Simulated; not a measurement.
Input (CAM-B3LYP/def2-TZVPD):

Input:
```yaml
crystal:
  periodic: [false, false, false]
  atoms:
    - {symbol: N, position_ang: [-0.01174625, 0.81294535, 0.09531191]}
    - {symbol: N, position_ang: [-0.00018216, -0.67601727, -0.08700131]}
    - {symbol: H, position_ang: [-0.81512924, 1.06903052, -0.49699109]}
    - {symbol: H, position_ang: [-0.03991350, -1.09453720, 0.84805997]}
    - {symbol: H, position_ang: [0.93854167, -0.93298988, -0.40924308]}
basis:
  gaussian:
    orbitals: def2-TZVPD
hamiltonian:
  xc: {name: CAM-B3LYP}
total_charge: -1
output: {forces: true}
```

Output:

```
Functional definition: CAM-B3LYP
integrals: 0.02 GiB planned
511 factors; their error is unknown
integrals: 0.05 GiB planned
220 factors; integrals over basis functions are off by at most 6.4e-6 eV
mean field: 0.27 GiB planned
mean field evaluation 1: about -3025.1955 eV, gradient 2.1e1 eV
mean field evaluation 2: about -3025.0357 eV, gradient 2.5e1 eV
mean field evaluation 4: about -3026.2545 eV, gradient 5.5e-1 eV
mean field evaluation 8: about -3026.2578 eV, gradient 3.1e-2 eV
mean field evaluation 16: about -3026.2535 eV, gradient 2.8e-5 eV
mean field -3026.25350224 eV, -111.2127649391 hartree, gradient 2.8e-5 eV, S^2 0.000000; 0 other end points of the search recorded, 0 dependent functions left out
the calculation of the forces begins
reference -3026.25360698 eV, -111.2127687882 hartree; 9, 9 occupied and 92, 92 virtual orbitals, 511 factors
Total energy: -3026.25360698 eV, -111.2127687882 hartree
Atom 0 at    -0.011746     0.812945     0.095312 Å, force    -0.372743    -0.407881    -0.342482 eV/Å
Atom 1 at    -0.000182    -0.676017    -0.087001 Å, force     0.334577     0.215253     0.288031 eV/Å
Atom 2 at    -0.815129     1.069031    -0.496991 Å, force     0.310075     0.010572     0.242664 eV/Å
Atom 3 at    -0.039913    -1.094537     0.848060 Å, force    -0.062227     0.103201    -0.188846 eV/Å
Atom 4 at     0.938542    -0.932990    -0.409243 Å, force    -0.209683     0.078855     0.000633 eV/Å
Dipole moment:     0.089448    -0.580261    -0.004946 e Å
```
